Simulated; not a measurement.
Input (CCSD(T)/aug-cc-pV(D+d)Z): A basis named .json is the Basis Set Exchange file of that set.

Input:
```yaml
crystal:
  periodic: [false, false, false]
  atoms:
    - {symbol: F, position_ang: [-0.00000000, -0.00000000, -1.00770435]}
    - {symbol: Cl, position_ang: [0.00000000, 0.00000000, 0.53349054]}
basis:
  gaussian:
    orbitals: aug-cc-pV_D+d_Z.json
total_charge: 1
magnetization: {spin_polarized: true, initial_magnetization: 1}
correlation: {method: ccsd_t, electrons: outside_noble_gas}
output: {forces: true}
```

End of the output:

```
mean field evaluation 64: about -15185.1965 eV, gradient 4.0e1 eV
mean field evaluation 96: about -15191.0871 eV, gradient 1.2e-2 eV
mean field evaluation 128: about -15190.9039 eV, gradient 3.8e-1 eV
mean field evaluation 160: about -15192.3700 eV, gradient 7.0e0 eV
mean field -15195.52495159 eV, -558.4252420740 hartree, gradient 1.0e-6 eV, S^2 0.762126; 1 other end points of the search recorded, 0 dependent functions left out
6 core orbitals not correlated
reference -15195.52495159 eV, -558.4252420740 hartree; 7, 6 occupied and 42, 43 virtual orbitals, 511 factors
densities: 0.20 GiB planned
second order -9.11167205 eV of doubles, -0.00000000 eV of singles
coupled cluster: 0.17 GiB planned
cycle   1  -9.22559423 eV  change   -1.1e-1 eV  update   9.9e-2
cycle   2  -9.54559015 eV  change   -3.2e-1 eV  update   3.4e-2
cycle   3  -9.66192714 eV  change   -1.2e-1 eV  update   2.6e-2
cycle   4  -9.66310064 eV  change   -1.2e-3 eV  update   1.2e-2
cycle   5  -9.66903491 eV  change   -5.9e-3 eV  update   6.5e-3
cycle   6  -9.67041661 eV  change   -1.4e-3 eV  update   1.7e-3
cycle   7  -9.67040690 eV  change    9.7e-6 eV  update   5.5e-4
cycle   8  -9.67047643 eV  change   -7.0e-5 eV  update   2.0e-4
cycle   9  -9.67050095 eV  change   -2.5e-5 eV  update   6.9e-5
cycle  10  -9.67045740 eV  change    4.4e-5 eV  update   2.3e-5
cycle  11  -9.67047573 eV  change   -1.8e-5 eV  update   8.3e-6
cycle  12  -9.67047729 eV  change   -1.6e-6 eV  update   3.7e-6
cycle  13  -9.67047744 eV  change   -1.5e-7 eV  update   1.6e-6
cycle  14  -9.67047713 eV  change    3.1e-7 eV  update   5.7e-7
perturbative correction -0.31108383 eV, -0.0114321199 hartree
the calculation of the forces begins
Total energy: -15205.50651254 eV, -558.7920576734 hartree
Atom 0 at    -0.000000    -0.000000    -1.007704 Å, force     0.000000    -0.000000    -1.561678 eV/Å
Atom 1 at     0.000000     0.000000     0.533491 Å, force     0.000000     0.000000     1.561678 eV/Å
Dipole moment:    -0.000000    -0.000000     0.368969 e Å
```
